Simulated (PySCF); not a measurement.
Structure elucidation problem

The spectra below were simulated for a compound C6H8.

$^{1}$H NMR (400 MHz, computed): δ 2.65 (m, 1H), 2.40 (d, J = 3.7 Hz, 1H), 2.01 (m, 2H), 2.01 (m, 2H), 1.74 (m, 1H), 1.60 (m, 1H).

$^{13}$C{$^{1}$H} NMR (computed): δ 89.5, 78.3, 29.8 (2C), 22.7, 19.1.

- HF/pcSseg-2 with gauge-including orbitals
- PBE0-D3(BJ)/def2-SVP structure
- J: B3LYP/pcJ-1 (without the spin–dipole term)
- run in PySCF 2.14.0 with density-fitted response routines
- single conformer, rapidly exchanging positions averaged, in vacuum, no relativistic terms

δ = σ(ref) − σ, references computed at the same level: TMS for $^{1}$H (31.68 ppm) and $^{13}$C (191.47 ppm).

Task: Propose a structure and justify it.

Result: 
1. The formula gives 3 degrees of unsaturation (1 ring in the answer).
2. 5 carbon signals for 6 carbons: some carbons are equivalent by symmetry or fast rotation.
3. Carbon types of the structure: 1 × C, 2 × CH, 3 × CH2, which accounts for all hydrogens.
4. δC 89.5: alkyne carbon; sp carbons lie upfield of alkene carbons because the cylindrical π system leaves one tensor component strongly shielded.
5. δC 78.3: terminal alkyne carbon; sp carbons lie upfield of alkene carbons because the cylindrical π system leaves one tensor component strongly shielded.
6. δC 29.8, 19.1: sp3 CH2 in a ring; a saturated carbon with 2 carbon neighbours and no heteroatom attached.
7. δC 22.7: propargylic sp3 CH; aliphatic region, no heteroatom directly attached.
8. δH 2.65: hydrogen on a propargylic sp3 CH.
9. δH 2.40: hydrogen on a terminal alkyne carbon; it lies on the axis of the triple bond, in its shielding cone.
10. δH 2.01, 2.01, 1.74, 1.60: hydrogen on an sp3 CH2 in a ring.

The compound is ethynylcyclobutane (C#CC1CCC1).

The data come from this structure; uniqueness wasn't tested.

Splittings below 1 Hz are ignored in the labels, and close J values are merged. Couplings among chemically equivalent protons are left out too, so labels in AA′BB′ or AA′XX′ sets are apparent multiplicities. Unscaled 3J(H,H) at this level run about 10 % above measured values. Shifts are as computed, not scaled to solution data. Of 1211 compounds with measured shifts, 218 miss one by over three times the rms of a fit or turn the order of signals round; such compounds aren't used in these exercises. Vicinal couplings across rotatable single bonds and in flexible rings belong to the one computed conformer; a conformer average would change them.

Wall-clock times with 14 atoms in the input: HF/pcSseg-2 NMR shielding, 31 s; B3LYP/pcJ-1 indirect spin-spin coupling, 39 s. They ran on one thread (processor not recorded). The times give a sense of scale, and aren't a controlled comparison.
